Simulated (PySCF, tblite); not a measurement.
# C4H5NS: protonation, NMR shifts, part 2 of 4

tblite 0.8.0 and PySCF 2.14.0. Atoms count from 0.

## (10) Harmonic vibrations (C₄H₆NS+, Cc1[nH]cc[s+]1): PBE0-D3(BJ)/def2-SVP

The job: settings as JSON, then the geometry in Å.

```
{"job": {"xc": "PBE0", "basis": "def2-SVP", "d3": "d3bj", "grid": 2, "kind": "hessian"}, "charge": 1, "multiplicity": 1}
C      1.970796    -0.032261     0.066535
C      0.497888     0.062853    -0.040293
N     -0.364038    -0.643711     0.688798
C     -1.695750    -0.390777     0.460219
C     -1.865081     0.559124    -0.493763
S     -0.343121     1.107280    -1.078826
H      2.293070    -1.084578     0.066382
H      2.315444     0.436479     1.003449
H      2.458297     0.481821    -0.770797
H     -2.463128    -0.930732     1.013796
H     -2.801488     0.958289    -0.882482
H     -0.048516    -1.330912     1.373106
```

The log of the run:

```text
coarse grid: 10752 points
cycle   1  E = -607.9946808699  dE =  1.300e+00  |g| = 3.253e-01  |ddm| = 3.781e+00
cycle   2  E = -607.9611760789  dE =  3.350e-02  |g| = 4.945e-01  |ddm| = 9.209e-01
cycle   3  E = -608.0230405627  dE = -6.186e-02  |g| = 9.078e-02  |ddm| = 5.379e-01
cycle   4  E = -608.0250698695  dE = -2.029e-03  |g| = 3.184e-02  |ddm| = 1.268e-01
cycle   5  E = -608.0253402437  dE = -2.704e-04  |g| = 6.935e-03  |ddm| = 3.794e-02
cycle   6  E = -608.0253495751  dE = -9.331e-06  |g| = 2.675e-03  |ddm| = 7.116e-03
final grid: 99808 points
cycle   7  E = -608.0877149397  dE = -1.702e-05  |g| = 7.312e-03  |ddm| = 2.034e-02
cycle   8  E = -608.0876977153  dE =  1.722e-05  |g| = 1.054e-02  |ddm| = 1.866e-02
cycle   9  E = -608.0877287440  dE = -3.103e-05  |g| = 1.651e-03  |ddm| = 1.320e-02
cycle  10  E = -608.0877294931  dE = -7.490e-07  |g| = 2.763e-04  |ddm| = 1.840e-03
cycle  11  E = -608.0877295126  dE = -1.957e-08  |g| = 8.125e-05  |ddm| = 4.299e-04
cycle  12  E = -608.0877295142  dE = -1.557e-09  |g| = 3.151e-05  |ddm| = 1.109e-04
cycle  13  E = -608.0877295144  dE = -2.301e-10  |g| = 1.426e-05  |ddm| = 3.906e-05
cycle  14  E = -608.0877295145  dE = -4.320e-11  |g| = 2.303e-06  |ddm| = 1.351e-05
converged SCF energy = -608.0877295145

mode    cm-1
  1      37.3
  2     242.9
  3     316.7
  4     507.3
  5     578.0
  6     608.3
  7     727.3
  8     748.2
  9     776.8
 10     786.8
 11     897.7
 12     917.0
 13     991.1
 14    1020.9
 15    1093.4
 16    1150.3
 17    1264.6
 18    1303.8
 19    1384.7
 20    1420.3
 21    1443.4
 22    1465.0
 23    1552.4
 24    1633.1
 25    3064.9
 26    3158.0
 27    3202.4
 28    3279.3
 29    3296.7
 30    3591.1
ZPE 253.966  H(298)-E 271.626  G(298)-E 176.030 kJ/mol  S 320.63 J/(mol K)
```

Wall time 3.4 min (1 thread of Arm Neoverse V1, shared host); peak memory 1.7 GiB.

Zero-point energy 253.97 kJ/mol (xTB gave 242.84).

## (11) Single point (C4H6NS+, Cc1[nH]cc[s+]1): wB97X-D3(BJ)/def2-TZVP

Geometry: PBE0-D3(BJ)/def2-SVP.

Settings changed since step 10:

```diff
@@ -1,2 +1,2 @@
-{"job": {"xc": "PBE0", "basis": "def2-SVP", "d3": "d3bj", "grid": 2, "kind": "hessian"}, "charge": 1, "multiplicity": 1}
+{"job": {"kind": "sp", "xc": "wB97X", "basis": "def2-TZVP", "d3": "d3bj", "grid": 2}, "charge": 1, "multiplicity": 1}
 C      1.970796    -0.032261     0.066535
```

The log of the run:

```text
coarse grid: 10752 points
cycle   1  E = -608.8818679450  dE =  1.687e+00  |g| = 4.562e-01  |ddm| = 2.687e+00
cycle   2  E = -608.9044871038  dE = -2.262e-02  |g| = 4.401e-01  |ddm| = 6.639e-01
cycle   3  E = -608.9486553935  dE = -4.417e-02  |g| = 6.717e-02  |ddm| = 2.857e-01
cycle   4  E = -608.9496561948  dE = -1.001e-03  |g| = 2.855e-02  |ddm| = 9.736e-02
cycle   5  E = -608.9498539498  dE = -1.978e-04  |g| = 7.916e-03  |ddm| = 3.196e-02
cycle   6  E = -608.9498704004  dE = -1.645e-05  |g| = 1.967e-03  |ddm| = 9.533e-03
cycle   7  E = -608.9498717773  dE = -1.377e-06  |g| = 5.705e-04  |ddm| = 3.540e-03
final grid: 99808 points
cycle   8  E = -608.9367692929  dE = -4.268e-05  |g| = 3.314e-03  |ddm| = 3.660e-02
cycle   9  E = -608.9367703115  dE = -1.019e-06  |g| = 2.785e-03  |ddm| = 4.013e-03
cycle  10  E = -608.9367719197  dE = -1.608e-06  |g| = 3.525e-04  |ddm| = 1.925e-03
cycle  11  E = -608.9367719502  dE = -3.048e-08  |g| = 2.553e-04  |ddm| = 3.977e-04
cycle  12  E = -608.9367719660  dE = -1.581e-08  |g| = 4.148e-05  |ddm| = 1.737e-04
cycle  13  E = -608.9367719670  dE = -9.950e-10  |g| = 2.124e-05  |ddm| = 6.640e-05
converged SCF energy = -608.9367719670
```

Wall time 13 s (1 thread of Arm Neoverse V1, shared host); peak memory 0.76 GiB.

## (12) Single point (C4H5NS): wB97X-D3(BJ)/def2-TZVP in dichloromethane

Geometry: PBE0-D3(BJ)/def2-SVP.

The job: settings as JSON, then the geometry in Å.

```
{"job": {"kind": "sp", "xc": "wB97X", "basis": "def2-TZVP", "d3": "d3bj", "grid": 2, "solvent": "dichloromethane"}, "charge": 0, "multiplicity": 1}
C      1.954225     0.008782     0.126213
C      0.468485     0.022553     0.018976
N     -0.310290    -0.935074     0.424001
C     -1.624337    -0.645950     0.193598
C     -1.871926     0.558963    -0.402214
S     -0.385297     1.372075    -0.688221
H      2.253740    -0.929652     0.609973
H      2.325706     0.853253     0.726705
H      2.432129     0.066187    -0.863898
H     -2.394857    -1.362608     0.483803
H     -2.828799     0.998562    -0.678434
```

The log of the run:

```text
final grid: 94432 points
cycle   1  E = -608.5738407602  dE = -6.114e-04  |g| = 2.288e-02  |ddm| = 1.563e-01
cycle   2  E = -608.5738731527  dE = -3.239e-05  |g| = 2.367e-02  |ddm| = 6.543e-02
cycle   3  E = -608.5739943720  dE = -1.212e-04  |g| = 2.680e-03  |ddm| = 1.546e-02
cycle   4  E = -608.5739984755  dE = -4.104e-06  |g| = 1.235e-03  |ddm| = 1.566e-02
cycle   5  E = -608.5739991080  dE = -6.324e-07  |g| = 3.948e-04  |ddm| = 5.097e-03
cycle   6  E = -608.5739991639  dE = -5.597e-08  |g| = 1.045e-04  |ddm| = 1.284e-03
cycle   7  E = -608.5739991723  dE = -8.357e-09  |g| = 6.346e-05  |ddm| = 4.320e-04
converged SCF energy = -608.5739991723
```

Run time: 10 s. Hardware: 1 thread of Arm Neoverse V1, shared host; peak memory 0.79 GiB.

## (13) Single point (C4H6NS+, Cc1[nH]cc[s+]1): wB97X-D3(BJ)/def2-TZVP in dichloromethane

Geometry: PBE0-D3(BJ)/def2-SVP.

The job: settings as JSON, then the geometry in Å.

```
{"job": {"kind": "sp", "xc": "wB97X", "basis": "def2-TZVP", "d3": "d3bj", "grid": 2, "solvent": "dichloromethane"}, "charge": 1, "multiplicity": 1}
C      1.970796    -0.032261     0.066535
C      0.497888     0.062853    -0.040293
N     -0.364038    -0.643711     0.688798
C     -1.695750    -0.390777     0.460219
C     -1.865081     0.559124    -0.493763
S     -0.343121     1.107280    -1.078826
H      2.293070    -1.084578     0.066382
H      2.315444     0.436479     1.003449
H      2.458297     0.481821    -0.770797
H     -2.463128    -0.930732     1.013796
H     -2.801488     0.958289    -0.882482
H     -0.048516    -1.330912     1.373106
```

The log of the run:

```text
final grid: 99808 points
cycle   1  E = -609.0186268148  dE = -6.969e-04  |g| = 2.053e-02  |ddm| = 1.661e-01
cycle   2  E = -609.0186679748  dE = -4.116e-05  |g| = 1.904e-02  |ddm| = 5.108e-02
cycle   3  E = -609.0187527834  dE = -8.481e-05  |g| = 2.381e-03  |ddm| = 1.336e-02
cycle   4  E = -609.0187557148  dE = -2.931e-06  |g| = 8.126e-04  |ddm| = 9.736e-03
cycle   5  E = -609.0187560033  dE = -2.885e-07  |g| = 3.211e-04  |ddm| = 2.378e-03
cycle   6  E = -609.0187560465  dE = -4.321e-08  |g| = 1.051e-04  |ddm| = 5.614e-04
cycle   7  E = -609.0187560553  dE = -8.791e-09  |g| = 5.535e-05  |ddm| = 2.415e-04
converged SCF energy = -609.0187560553
```

It took 11 s on 1 thread of Arm Neoverse V1, shared host; peak memory 0.81 GiB.

## (14) Single point (C₄H₅NS): wB97X-D3(BJ)/def2-TZVP in toluene

Geometry: PBE0-D3(BJ)/def2-SVP.

The job: settings as JSON, then the geometry in Å.

```
{"job": {"kind": "sp", "xc": "wB97X", "basis": "def2-TZVP", "d3": "d3bj", "grid": 2, "solvent": "toluene"}, "charge": 0, "multiplicity": 1}
C      1.954225     0.008782     0.126213
C      0.468485     0.022553     0.018976
N     -0.310290    -0.935074     0.424001
C     -1.624337    -0.645950     0.193598
C     -1.871926     0.558963    -0.402214
S     -0.385297     1.372075    -0.688221
H      2.253740    -0.929652     0.609973
H      2.325706     0.853253     0.726705
H      2.432129     0.066187    -0.863898
H     -2.394857    -1.362608     0.483803
H     -2.828799     0.998562    -0.678434
```

The log of the run:

```text
final grid: 94432 points
cycle   1  E = -608.5710900801  dE = -1.764e-04  |g| = 1.364e-02  |ddm| = 8.828e-02
cycle   2  E = -608.5710899445  dE =  1.355e-07  |g| = 1.526e-02  |ddm| = 3.284e-02
cycle   3  E = -608.5711407555  dE = -5.081e-05  |g| = 1.251e-03  |ddm| = 9.700e-03
cycle   4  E = -608.5711415651  dE = -8.096e-07  |g| = 6.118e-04  |ddm| = 6.231e-03
cycle   5  E = -608.5711417318  dE = -1.667e-07  |g| = 2.346e-04  |ddm| = 2.462e-03
cycle   6  E = -608.5711417516  dE = -1.978e-08  |g| = 5.943e-05  |ddm| = 6.658e-04
cycle   7  E = -608.5711417546  dE = -3.064e-09  |g| = 3.885e-05  |ddm| = 2.173e-04
converged SCF energy = -608.5711417546
```

Run time: 10 s. Hardware: 1 thread of Arm Neoverse V1, shared host; peak memory 0.79 GiB.

## (15) Single point (C₄H₆NS+, Cc1[nH]cc[s+]1): wB97X-D3(BJ)/def2-TZVP in toluene

Geometry: PBE0-D3(BJ)/def2-SVP.

The job: settings as JSON, then the geometry in Å.

```
{"job": {"kind": "sp", "xc": "wB97X", "basis": "def2-TZVP", "d3": "d3bj", "grid": 2, "solvent": "toluene"}, "charge": 1, "multiplicity": 1}
C      1.970796    -0.032261     0.066535
C      0.497888     0.062853    -0.040293
N     -0.364038    -0.643711     0.688798
C     -1.695750    -0.390777     0.460219
C     -1.865081     0.559124    -0.493763
S     -0.343121     1.107280    -1.078826
H      2.293070    -1.084578     0.066382
H      2.315444     0.436479     1.003449
H      2.458297     0.481821    -0.770797
H     -2.463128    -0.930732     1.013796
H     -2.801488     0.958289    -0.882482
H     -0.048516    -1.330912     1.373106
```

The log of the run:

```text
final grid: 99808 points
cycle   1  E = -608.9897143005  dE = -2.126e-04  |g| = 1.268e-02  |ddm| = 1.003e-01
cycle   2  E = -608.9897198805  dE = -5.580e-06  |g| = 1.291e-02  |ddm| = 2.851e-02
cycle   3  E = -608.9897588311  dE = -3.895e-05  |g| = 1.113e-03  |ddm| = 8.361e-03
cycle   4  E = -608.9897593927  dE = -5.616e-07  |g| = 4.454e-04  |ddm| = 4.265e-03
cycle   5  E = -608.9897594763  dE = -8.365e-08  |g| = 1.755e-04  |ddm| = 1.360e-03
cycle   6  E = -608.9897594891  dE = -1.272e-08  |g| = 5.184e-05  |ddm| = 3.149e-04
cycle   7  E = -608.9897594914  dE = -2.312e-09  |g| = 2.735e-05  |ddm| = 1.179e-04
converged SCF energy = -608.9897594914
```

It took 11 s on 1 thread of Arm Neoverse V1, shared host; peak memory 0.81 GiB.

## (16) Relaxing the molecule with GFN2-xTB

This step treats C4H6NS+, `CC1=[S+]CC=N1`.

The job: settings as JSON, then the geometry in Å.

```
{"job": {"kind": "relax", "xc": "GFN2-xTB", "basis": "xTB"}, "charge": 1, "multiplicity": 1}
C      1.970500     0.002700     0.120900
C      0.457800     0.031200    -0.004000
N     -0.292800    -0.942700     0.427200
C     -1.626800    -0.631300     0.173000
C     -1.875200     0.555100    -0.390900
S     -0.396300     1.370400    -0.697000
H      2.254200    -0.923800     0.599000
H      2.337200     0.862300     0.731700
H      2.441100     0.059300    -0.865100
H     -2.404200    -1.365300     0.489100
H     -2.835700     0.994600    -0.685300
H     -1.792900     1.114400     0.492000
```

The log of the run:

```text
step      E/eV     max force
  0    -469.79593    7.000
  1    -470.47720    2.592
  2    -470.66105    1.445
  3    -470.89553    1.404
  4    -470.99057    1.474
  5    -471.08992    1.208
  6    -471.17985    0.552
  7    -471.21164    0.632
  8    -471.23337    0.448
  9    -471.25902    0.523
 10    -471.28340    0.486
 11    -471.30306    0.505
 12    -471.31723    0.372
 13    -471.33074    0.379
 14    -471.34399    0.355
 15    -471.35534    0.290
 16    -471.36360    0.229
 17    -471.36957    0.213
 18    -471.37526    0.210
 19    -471.38138    0.234
 20    -471.38676    0.219
 21    -471.39139    0.210
 22    -471.39671    0.286
 23    -471.40296    0.306
 24    -471.40948    0.212
 25    -471.41305    0.176
 26    -471.41559    0.144
 27    -471.41817    0.222
 28    -471.42119    0.190
 29    -471.42353    0.109
 30    -471.42517    0.106
 31    -471.42628    0.115
 32    -471.42706    0.111
 33    -471.42756    0.048
 34    -471.42789    0.049
 35    -471.42818    0.071
 36    -471.42847    0.066
 37    -471.42872    0.045
 38    -471.42893    0.045
 39    -471.42909    0.052
 40    -471.42920    0.040
 41    -471.42926    0.019
 42    -471.42929    0.018
 43    -471.42932    0.023
 44    -471.42936    0.023
 45    -471.42938    0.012
 46    -471.42939    0.012
 47    -471.42941    0.013
 48    -471.42943    0.021
 49    -471.42946    0.022
 50    -471.42949    0.014
 51    -471.42951    0.011
 52    -471.42953    0.010
 53    -471.42955    0.014
 54    -471.42957    0.015
 55    -471.42961    0.021
 56    -471.42967    0.026
 57    -471.42975    0.028
 58    -471.42985    0.035
 59    -471.43002    0.042
 60    -471.43033    0.060
 61    -471.43085    0.101
 62    -471.43178    0.143
 63    -471.43405    0.194
 64    -471.43167    0.244
 65    -471.43612    0.300
 66    -471.43580    0.144
 67    -471.44015    0.081
 68    -471.44169    0.147
 69    -471.44300    0.211
 70    -471.44580    0.204
 71    -471.44835    0.186
 72    -471.45022    0.175
 73    -471.45228    0.096
 74    -471.45321    0.121
 75    -471.45433    0.127
 76    -471.45576    0.163
 77    -471.45706    0.140
 78    -471.45782    0.083
 79    -471.45824    0.126
 80    -471.45894    0.072
 81    -471.45940    0.047
 82    -471.46004    0.076
 83    -471.46041    0.076
 84    -471.46084    0.034
 85    -471.46097    0.040
 86    -471.46105    0.017
 87    -471.46108    0.014
 88    -471.46112    0.013
 89    -471.46115    0.009
```

Step by step: (not every step is listed)

```
step  energy from step 0 (eV)  largest force (eV/Å)
   0                   0.0000                6.9998
   1                  -0.6813                2.5923
   2                  -0.8651                1.4446
   3                  -1.0996                1.4036
   4                  -1.1946                1.4735
   5                  -1.2940                1.2080
   6                  -1.3839                0.5517
   7                  -1.4157                0.6323
   8                  -1.4374                0.4483
  15                  -1.5594                0.2902
  22                  -1.6008                0.2865
  29                  -1.6276                0.1090
  36                  -1.6325                0.0658
  43                  -1.6334                0.0227
  50                  -1.6336                0.0139
  57                  -1.6338                0.0284
  64                  -1.6357                0.2442
  71                  -1.6524                0.1863
  78                  -1.6619                0.0828
  84                  -1.6649                0.0338
  85                  -1.6650                0.0403
  86                  -1.6651                0.0168
  87                  -1.6651                0.0141
  88                  -1.6652                0.0127
  89                  -1.6652                0.0093
```

Distances of close pairs at the start and the end, largest changes first:

```
  bond  before (Å)  after (Å)  change (Å)
 C3–C4       1.337      1.480      +0.143
 N2–C3       1.393      1.279      -0.114
 C4–S5       1.716      1.805      +0.089
 C0–C1       1.518      1.455      -0.063
C4–H11       1.048      1.095      +0.046
 C1–N2       1.303      1.344      +0.041
 C3–H9       1.115      1.079      -0.036
 C0–H7       1.116      1.086      -0.030
```

The next job starts from the end point, and lists it.

## (17) Infrared spectrum with GFN2-xTB

The job: settings as JSON, then the geometry in Å.

```
{"job": {"kind": "ir", "xc": "GFN2-xTB", "basis": "xTB"}, "charge": 1, "multiplicity": 1}
C      1.961953    -0.021286     0.061249
C      0.513836     0.115327     0.036193
N     -0.288646    -0.956812     0.151661
C     -1.536538    -0.677652     0.110412
C     -1.891346     0.749678    -0.054416
S     -0.302441     1.602427    -0.138350
H      2.266107    -0.523635     0.984614
H      2.474655     0.931531    -0.033033
H      2.279018    -0.698763    -0.737708
H     -2.278108    -1.457550     0.192323
H     -2.473949     0.932928    -0.962817
H     -2.487788     1.130660     0.780482
```

The log of the run:

```text
mode    cm-1     km/mol
  1     111.0      8.11
  2     179.3     15.60
  3     300.9      6.32
  4     335.4      0.05
  5     527.6      0.67
  6     537.9      1.39
  7     673.1     29.59
  8     683.7      3.67
  9     698.0      4.54
 10     827.6      2.70
 11     839.1      1.46
 12     946.8     30.49
 13     959.3     16.47
 14     966.6      4.91
 15     981.6     16.60
 16    1111.9    126.45
 17    1144.1      1.48
 18    1207.6    123.70
 19    1295.2    222.39
 20    1338.9    194.72
 21    1357.7     48.44
 22    1365.8     19.64
 23    1424.2     71.28
 24    1564.0    137.02
 25    2937.0     37.90
 26    2949.9     22.48
 27    2964.5     57.04
 28    2984.0     64.65
 29    3068.3      5.42
 30    3096.3     33.05
ZPE 235.530  H(298)-E 254.061  G(298)-E 157.164 kJ/mol  S 324.99 J/(mol K)
```

Which atoms move in the most intense modes:

```
cm⁻¹  km/mol                               atoms
1112   126.5                    H9 34 %, C1 26 %
1208   123.7  H9 31 %, C1 20 %, C3 17 %, N2 15 %
1295   222.4                  H10 44 %, H11 44 %
1339   194.7           H6 42 %, H8 41 %, C0 12 %
1424    71.3  H7 24 %, H6 20 %, C0 19 %, H8 19 %
1564   137.0                    C3 52 %, N2 44 %
2964    57.0                  H11 49 %, H10 46 %
2984    64.7                    H6 51 %, H8 44 %
```

## (18) Relaxing the molecule at PBE0-D3(BJ)/def2-SVP

This step treats C4H6NS+, `CC1=[S+]CC=N1`.

Settings changed since step 17:

```diff
@@ -1,2 +1,2 @@
-{"job": {"kind": "ir", "xc": "GFN2-xTB", "basis": "xTB"}, "charge": 1, "multiplicity": 1}
+{"job": {"xc": "PBE0", "basis": "def2-SVP", "d3": "d3bj", "grid": 1, "kind": "geom"}, "charge": 1, "multiplicity": 1}
 C      1.961953    -0.021286     0.061249
```

The log of the run:

```text
step   0  E = -608.03732533  max force = 0.023381
step   1  E = -608.03893421  max force = 0.002334
step   2  E = -608.03896077  max force = 0.000310
step   3  E = -608.03896192  max force = 0.000080
optimisation converged
```

Wall time 19 s (1 thread of Arm Neoverse V1, shared host); peak memory 0.52 GiB.

Relaxation path:

```
step  energy from step 0 (eV)  largest force component (eV/Å)
   0                   0.0000                          1.2023
   1                  -0.0438                          0.1200
   2                  -0.0445                          0.0159
   3                  -0.0445                          0.0041
```

Distances of close pairs at the start and the end, largest changes first:

```
  bond  before (Å)  after (Å)  change (Å)
 C1–N2       1.344      1.364      +0.020
 C3–H9       1.079      1.098      +0.018
C4–H11       1.095      1.107      +0.013
C4–H10       1.095      1.107      +0.013
 N2–C3       1.279      1.292      +0.012
 C1–S5       1.705      1.694      -0.011
 C0–H8       1.094      1.105      +0.011
 C0–H6       1.094      1.105      +0.010
```

The end geometry stands in the next job.

```
                         at the end point                value
  point group (found at 0.08 Å tolerance)                   Cs
rotational constants (GHz, main isotopes)  5.004, 3.227, 2.011
```

## (19) Harmonic vibrations (C4H6NS+, CC1=[S+]CC=N1): PBE0-D3(BJ)/def2-SVP

The job: settings as JSON, then the geometry in Å.

```
{"job": {"xc": "PBE0", "basis": "def2-SVP", "d3": "d3bj", "grid": 2, "kind": "hessian"}, "charge": 1, "multiplicity": 1}
C      1.969215     0.003720     0.056296
C      0.509873     0.115596     0.035968
N     -0.277404    -0.990087     0.167757
C     -1.531902    -0.685459     0.122201
C     -1.884038     0.741445    -0.055773
S     -0.302839     1.590061    -0.151536
H      2.264057    -0.498738     0.994800
H      2.485940     0.964471    -0.045914
H      2.272375    -0.686301    -0.751748
H     -2.300513    -1.463792     0.212760
H     -2.477816     0.913436    -0.974270
H     -2.487982     1.129939     0.786914
```

The log of the run:

```text
coarse grid: 10752 points
cycle   1  E = -607.9347831088  dE =  1.188e+00  |g| = 4.039e-01  |ddm| = 3.782e+00
cycle   2  E = -607.9057173409  dE =  2.907e-02  |g| = 5.544e-01  |ddm| = 1.069e+00
cycle   3  E = -607.9751595737  dE = -6.944e-02  |g| = 6.327e-02  |ddm| = 5.536e-01
cycle   4  E = -607.9759020826  dE = -7.425e-04  |g| = 2.917e-02  |ddm| = 8.809e-02
cycle   5  E = -607.9761128351  dE = -2.108e-04  |g| = 6.617e-03  |ddm| = 3.762e-02
cycle   6  E = -607.9761227229  dE = -9.888e-06  |g| = 3.063e-03  |ddm| = 9.782e-03
final grid: 99808 points
cycle   7  E = -608.0389549081  dE = -1.153e-05  |g| = 9.160e-03  |ddm| = 2.829e-02
cycle   8  E = -608.0389195647  dE =  3.534e-05  |g| = 1.408e-02  |ddm| = 2.702e-02
cycle   9  E = -608.0389782763  dE = -5.871e-05  |g| = 1.171e-03  |ddm| = 1.843e-02
cycle  10  E = -608.0389786619  dE = -3.856e-07  |g| = 2.529e-04  |ddm| = 1.575e-03
cycle  11  E = -608.0389786751  dE = -1.317e-08  |g| = 1.233e-04  |ddm| = 3.720e-04
cycle  12  E = -608.0389786789  dE = -3.851e-09  |g| = 4.218e-05  |ddm| = 1.559e-04
cycle  13  E = -608.0389786794  dE = -4.216e-10  |g| = 1.034e-05  |ddm| = 5.050e-05
cycle  14  E = -608.0389786794  dE = -2.319e-11  |g| = 3.404e-06  |ddm| = 1.227e-05
converged SCF energy = -608.0389786794

mode    cm-1
  1     135.3
  2     190.3
  3     330.8
  4     342.9
  5     564.7
  6     579.4
  7     687.4
  8     709.6
  9     717.5
 10     850.8
 11     930.2
 12     955.6
 13     985.1
 14     989.0
 15    1112.8
 16    1194.6
 17    1250.7
 18    1308.3
 19    1332.3
 20    1341.6
 21    1402.5
 22    1416.5
 23    1462.9
 24    1626.1
 25    3046.3
 26    3057.1
 27    3112.4
 28    3123.5
 29    3208.3
 30    3215.4
ZPE 246.311  H(298)-E 264.166  G(298)-E 168.494 kJ/mol  S 320.89 J/(mol K)
```

It took 3.4 min on 1 thread of Arm Neoverse V1, shared host; peak memory 1.7 GiB.

Zero-point energy 246.31 kJ/mol (xTB gave 235.53).

(Continued in part 3 of 4.)
